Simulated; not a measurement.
Candidate structures of ZrO₂, relaxed level by level: ZrO2 (P2₁/c, No. 14); ZrO2 (P4₂/nmc, No. 137; high-temperature phase); ZrO2 (model structure, started from the cotunnite type, Pnma, No. 62, 12 atoms in the cell); fluorite ZrO2 (high-temperature phase). Levels: PBEsol (plane waves, PAW), r²SCAN (plane waves, PAW).

Problem. Which structure has the lowest energy at each level, and how far above it lie the others?

Solution. Lowest: PBEsol, ZrO2 (P2₁/c, No. 14); r²SCAN, ZrO2 (P2₁/c, No. 14). Energies above the lowest of these candidates, meV/atom:

| structure | PBEsol | r²SCAN |
|---|---|---|
| ZrO2 (P2₁/c, No. 14) | 0 | 0 |
| ZrO2 (P4₂/nmc, No. 137; high-temperature phase) | 26 | 27 |
| fluorite ZrO2 (high-temperature phase) | 48 | 56 |
| ZrO2 (model structure, started from the cotunnite type, Pnma, No. 62, 12 atoms in the cell) | 68 | 89 |

All these levels agree on the lowest structure.

Started from a measured cell: ZrO2 (P4₂/nmc, No. 137; high-temperature phase); ZrO2 (P2₁/c, No. 14). Fluorite ZrO2 was built from the CaF₂ prototype.

These are static-lattice energies at zero pressure, without vibrations.

Note: symmetry holds the two high-temperature phases (P4₂/nmc and fluorite) in the static calculation, where they need not be minima.

The cotunnite-type cell was made by putting Zr and O into the prototype and relaxing it at zero pressure. Cotunnite-type ZrO₂ is known as a high-pressure phase, denser than the monoclinic one.
